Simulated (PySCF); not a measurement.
Species: C3H7NO2.
Numbering: `[CH3:1][CH:2]([CH3:3])[N+:4](=[O:5])[O-:6]` (hydrogens: H7, H8, H9 on C1; H10 on C2; H11, H12, H13 on C3)
Bond orders are those of one Lewis drawing.

Method: PBE0-D3(BJ)/def2-SVP geometry optimisation, gas phase in PySCF 2.14.0; density fitting, grid level 1; the optimiser is geomeTRIC in internal coordinates, started from a GFN2-xTB structure with every atom displaced at random (about 0.01 Å).

Step 0: E = -8790.6818 eV
```
atom  x, y, z in Å  |  force x, y, z in eV/Å
C1     -0.8689   -0.7015   -0.5501   -0.794   2.293   0.352
C2     -0.0774    0.5511   -0.9303    0.732  -1.271   0.355
C3      1.4009    0.2528   -0.9829    0.342   0.373   0.692
N4     -0.2659    1.5923    0.1098   -1.619   0.922  -0.636
O5     -0.7874    2.6306   -0.2550    0.409  -0.178   0.075
O6      0.0125    1.3225    1.2420    0.545  -0.249   0.800
H7     -0.5829   -1.0319    0.4305    0.265  -0.329   0.785
H8     -1.9356   -0.4410   -0.5463   -0.151  -0.184   0.101
H9     -0.7155   -1.4603   -1.2596    0.352  -1.345  -1.266
H10    -0.4206    0.9851   -1.8615   -0.247   0.271  -0.313
H11     1.6078   -0.5297   -1.6938    0.131  -0.507  -0.585
H12     1.7642   -0.0828    0.0100   -0.166   0.110  -0.270
H13     1.9596    1.1510   -1.2648    0.202   0.092  -0.089
```

Step 1: E = -8790.8130 eV
```
atom  x, y, z in Å  |  force x, y, z in eV/Å
C1     -0.8880   -0.6927   -0.5308    0.224  -0.445  -0.224
C2     -0.0721    0.5196   -0.9154   -0.227   0.203  -0.045
C3      1.4201    0.2673   -0.9847    0.004  -0.111  -0.065
N4     -0.3150    1.6090    0.1110    0.535  -0.501   0.127
O5     -0.6500    2.6849   -0.3056   -0.235   0.420   0.019
O6     -0.0944    1.3218    1.2687   -0.172   0.144  -0.183
H7     -0.5723   -1.0622    0.4575   -0.036   0.006  -0.078
H8     -1.9616   -0.4705   -0.5008   -0.081   0.044   0.004
H9     -0.7216   -1.4931   -1.2831   -0.083   0.231   0.272
H10    -0.4390    0.9702   -1.8506    0.043  -0.064   0.068
H11     1.6321   -0.4890   -1.7571   -0.027   0.058   0.037
H12     1.7826   -0.1106   -0.0204    0.051  -0.012   0.070
H13     1.9702    1.1834   -1.2405    0.003   0.026  -0.001
```

**Question.** Estimate the geometry and energy of step 2. (The exact step hangs on the optimiser's Hessian estimate; all steps are aligned on step 1, rigid shifts and turns removed.)

**Answer.** E = -8790.8094 eV, largest force 0.694 eV/Å
```
atom  x, y, z in Å  |  force x, y, z in eV/Å
C1     -0.8829   -0.6943   -0.5317    0.004  -0.029  -0.019
C2     -0.0680    0.5224   -0.9196    0.038   0.257  -0.072
C3      1.4240    0.2613   -0.9872    0.027  -0.045  -0.021
N4     -0.2972    1.6202    0.1010   -0.451  -0.213   0.483
O5     -0.6786    2.7013   -0.2741    0.144  -0.016  -0.393
O6     -0.1168    1.3174    1.2592    0.228  -0.055   0.018
H7     -0.5703   -1.0633    0.4552   -0.006   0.012  -0.007
H8     -1.9577   -0.4648   -0.5004   -0.004   0.006   0.015
H9     -0.7262   -1.4942   -1.2727   -0.001   0.070   0.026
H10    -0.4322    0.9661   -1.8558    0.016  -0.011  -0.025
H11     1.6295   -0.4972   -1.7563    0.005   0.008   0.001
H12     1.7911   -0.1121   -0.0200   -0.009   0.015  -0.005
H13     1.9761    1.1753   -1.2493    0.009   0.001   0.000
```

The energy changes by +0.0036 eV. The first-order estimate −F·Δx gives -0.0276 eV and the mean of the old and new forces, exact on a quadratic surface, +0.0037 eV. The step makes an angle of 69° with the force vector and moves no atom by more than 0.046 Å. The energy falls at the start of this step and ends higher, so the step passed the lowest point of its straight line.

The cost below is that of the whole optimisation. The run took 49 s of wall time on one thread of an Arm Neoverse V1, shared host with 32 logical CPUs at a one-minute load of 36, and the process peaked at 0.50 GiB of memory.
